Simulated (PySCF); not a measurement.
**The first ionisation energy along the halogens**

All values are computed (PySCF 2.14, energy differences of UHF-based or UKS calculations, no spin-orbit coupling). Values in eV. The last column holds reference values (NIST; (s) semi-empirical, (t) theoretical, else measured). Unmarked ones compare directly (S terms, centres of terms, or small fine structure); those marked * lie between the lowest fine-structure levels and include a spin-orbit shift.

| element | configurations | LDA | PBE0 | r2SCAN | MP2 (valence) | CCSD (valence) | CCSD(T) (valence) | reference |
| --- | --- | --- | --- | --- | --- | --- | --- | --- |
| F (aug-cc-pVQZ-DK, spin-free X2C) | [He] 2s2 2p5 → [He] 2s2 2p4 | 17.947 | 17.434 | 17.525 | 17.382 | 17.269 | 17.334 | 17.427 |
| Br (aug-cc-pVQZ-DK, spin-free X2C) | [Ar] 3d10 4s2 4p5 → [Ar] 3d10 4s2 4p4 | 12.074 | 11.792 | 11.850 | 11.676 | 11.686 | 11.736 | 11.844 |
| I (aug-cc-pVQZ-DK3, spin-free X2C) | [Kr] 4d10 5s2 5p5 → [Kr] 4d10 5s2 5p4 | 10.805 | 10.536 | 10.538 | 10.393 | 10.426 | 10.474 | 10.519 |
| At (aug-cc-pVQZ-DK3, spin-free X2C) | [Xe] 4f14 5d10 6s2 6p5 → [Xe] 4f14 5d10 6s2 6p4 | n/a | n/a | n/a | 9.797 | 9.838 | 9.886 | 9.318 * |

Fill in the row of Cl (aug-cc-pVQZ-DK, spin-free X2C) ([Ne] 3s2 3p5 → [Ne] 3s2 3p4).

LDA 13.187; PBE0 12.939; r2SCAN 12.979; MP2 (valence) 12.850; CCSD (valence) 12.820; CCSD(T) (valence) 12.876; reference 12.974 (eV).

For At a determinant mixes LS terms or the coupling is close to jj, so these rows are model values.

"Valence" correlates the outer s and p shells and, in groups 3 to 12 and the f block, the outer d or f shell, open or full, or the next shell where the ion has no valence electron left; the wider scheme adds the next inner shell.
